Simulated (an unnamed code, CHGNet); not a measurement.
For 1T (CdI2-type) VSe2 (undistorted form, which takes a superstructure on cooling), the machine-learned potential CHGNet 0.3.0 (trained on PBE and PBE+U data) gives:

```
Quantity                          Value
------------------------------  -------
equilibrium lattice constant a  3.365 Å
lattice parameter c             6.352 Å
```

Task: What does PBEsol without spin polarization (unnamed code, plane waves, PAW) give for the same quantities?

Result: 
- lattice constant a: 3.275 Å (drops by 2.7 %)
- lattice parameter c: 6.165 Å (drops by 2.9 %)

Changes are worked out from the printed values.

Unless a cell is named, each level is at its own relaxed cell (CHGNet 0.3.0 20.76, PBEsol 19.09 Å³/atom).

Caveats: the cell comes from a level without a dispersion term, which matters for the spacing of layers, chains or molecules (PBEsol). The unnamed code's density-functional and Hartree–Fock values are scalar-relativistic unless marked +SOC, with PAW data made under PBE.
